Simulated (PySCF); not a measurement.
**Substituent chemical shifts**

Parent skeleton `[cH:1]1[cH:2][cH:3][n:4][cH:5][cH:6]1`; one hydrogen on atom 2 is replaced by X. Hydrogens on one atom are averaged.

Computed data (PySCF 2.14): GIAO PBE0/pcSseg-1 shieldings, geometry: GFN2-xTB. Equivalent nuclei averaged, in vacuum, single conformer, relativity neglected.

Referencing at the same level of theory: 13C (σ = 186.93 ppm), 1H (σ = 31.72 ppm) vs TMS; 15N (σ = 267.73 ppm) against NH3.

Parent (X = H): C1 141.4, C2 128.5, C3 156.1, N4 361.9, C5 156.1, C6 128.5, H(C1) 7.93, H(C3) 9.00, H(C5) 9.00 ppm. Effects are Δδ = δ(X) − δ(H), positive for deshielding.

Known members:
```tsv
X	C1	C2	C3	N4	C5	C6	H(C1)	H(C3)	H(C5)
OC2H5	-10.9	+32.8	-19.8	+2.0	-8.3	+0.3	-0.43	-0.60	-0.44
Cl	+0.9	+14.9	-0.7	+3.5	-3.0	+0.6	-0.07	-0.09	-0.21
nPr	-0.5	+15.7	-0.7	+0.7	-3.0	-0.3	-0.23	-0.16	-0.18
```

Four more derivatives gave (Δδ, ppm):
```json
{"compound": "1", "C1": "-0.8", "C2": "+4.1", "C3": "-3.0", "N4": "-0.1", "C5": "+2.8", "C6": "-0.2", "H(C1)": "+0.33", "H(C3)": "+0.33", "H(C5)": "+0.20"}
{"compound": "2", "C1": "-0.4", "C2": "+12.7", "C3": "-1.4", "N4": "+1.0", "C5": "-0.1", "C6": "+0.2", "H(C1)": "+0.14", "H(C3)": "+0.18", "H(C5)": "+0.09"}
{"compound": "3", "C1": "-21.4", "C2": "+18.5", "C3": "-18.5", "N4": "+0.8", "C5": "-13.2", "C6": "-0.2", "H(C1)": "-1.12", "H(C3)": "-0.76", "H(C5)": "-0.66"}
{"compound": "4", "C1": "-5.1", "C2": "+22.2", "C3": "-0.6", "N4": "-2.3", "C5": "-3.4", "C6": "-0.6", "H(C1)": "-0.18", "H(C3)": "+0.17", "H(C5)": "-0.18"}
```

Task: Their substituents are 4-pyridyl, CF3, NMe2, tBu. Which is which?

Result: 1: X = CF3 (FC(F)(F)c1cccnc1); 2: X = 4-pyridyl (c1cncc(-c2ccncc2)c1); 3: X = NMe2 (CN(C)c1cccnc1); 4: X = tBu (CC(C)(C)c1cccnc1).

Experimental scales use liquid or dissolved standards, which lie at an offset from isolated NH3 (liquid NH3: subtract about 20 ppm). Unscaled 15N shifts of sp2 nitrogen come out 20 to 40 ppm too high even then.

Cost: 8 timed runs behind this (PBE0/pcSseg-1 NMR shielding; inputs of 11 to 23 atoms) took 8 to 60 s of wall time each (median 31 s), on one thread (processor not recorded).
